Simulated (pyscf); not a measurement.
F–Mo(F)(F)(F)(F)–F + HO–SiH₃ → HF + F–Mo(F)(F)(F)(F)–O–SiH₃, a four-centre exchange (singlet surface; F–Mo, H–O broken, F–H, Mo–O formed). Optimised with ωB97X-D3(BJ)/def2-SVP in PySCF. Energies in kcal/mol from the separated reactants.

Small-basis levels: PySCF, no dispersion term, spherical d functions. PM6: differences of heats of formation from MOPAC, which are fitted to 298 K values and so differ in kind from electronic energies by zero-point and thermal terms. GFN2-xTB: tblite. Cost: rough CPU time at the saddle relative to B3LYP/6-31G*+LANL2DZ, from one job on a shared machine.

| level | barrier | reaction energy | cost |
|---|---|---|---|
| SVWN5/6-31G*+LANL2DZ | -10.0 | +6.1 | 1 |
| B3LYP/LANL2DZ | -7.4 | -20.3 | 0.7 |
| B3LYP/6-31G*+LANL2DZ | 10.2 | +4.6 | 1 |
| B3LYP/6-311+G**+LANL2DZ | 2.1 | -16.2 | 2 |
| PBE/def2-SVP | 6.2 | +1.6 | 2 |
| B3LYP/def2-SVP | 9.8 | -1.3 | 1 |
| GFN2-xTB | 13.4 | -2.7 | – |
| PM6 | 6.1 | -15.9 | – |
| ωB97M-D3(BJ)/def2-TZVP | 14.7 | -3.6 | – |

Every other barrier is lower than that of the last row, by up to 24.8 kcal/mol (SVWN5/6-31G*+LANL2DZ). This geometry lies under both the separated reactants and the separated products at SVWN5/6-31G*+LANL2DZ, and under the reactants alone at B3LYP/LANL2DZ, so these entries may be no barriers of those levels: they are single points on another level's saddle. ωB97M-D3(BJ)/def2-TZVP has limits of its own. On the reactant side the descent ends in an adduct with a Mo–O contact, 2.0 kcal/mol under the separated species and 15.8 kcal/mol under the saddle at ωB97X-D3(BJ)/def2-TZVP. What is counted as formed (Mo–O) is already present as a longer contact in the reactant adduct; forming that adduct is a step of its own. One saddle was located; it need not be the lowest between these sides. In the def2 sets elements past Kr carry core potentials, without spin-orbit coupling.
